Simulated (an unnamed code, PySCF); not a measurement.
This unnamed-code input computes a PBE/def2-TZVPD energy:

Unnamed-code input:
```yaml
crystal:
  periodic: [false, false, false]
  atoms:
    - {symbol: P, position_ang: [-0.00000000, -0.00000000, -1.03508465]}
    - {symbol: P, position_ang: [0.00000000, 0.00000000, 1.03508465]}
basis:
  gaussian:
    orbitals: def2-TZVPD
hamiltonian:
  xc: {name: PBE}
magnetization: {spin_polarized: true, initial_magnetization: 2}
output: {forces: true}
```

Q: Write the same calculation for PySCF and say what it gives.

A: 
```python
from pyscf import gto, scf, dft

mol = gto.M(
    atom='''
    P    -0.00000000   -0.00000000   -1.03508465
    P     0.00000000    0.00000000    1.03508465
    ''',
    basis='def2-tzvpd',
    charge=0,
    spin=2,
    symmetry='D2h',
    verbose=4,
)

mf = dft.UKS(mol, xc='pbe').density_fit(auxbasis='def2-universal-jkfit')
mf.grids.level = 3
mf.conv_tol = 1e-9
mf.max_cycle = 100
mf.max_memory = 1500
mf.kernel()
if not mf.converged:
    mf = mf.newton()
    mf.kernel(mf.make_rdm1())
mf.analyze()
```
It gives -682.31200 Eh, and the unnamed code -682.31194 Eh, a difference of 0.06 mEh, from the treatment of integrals and grids.
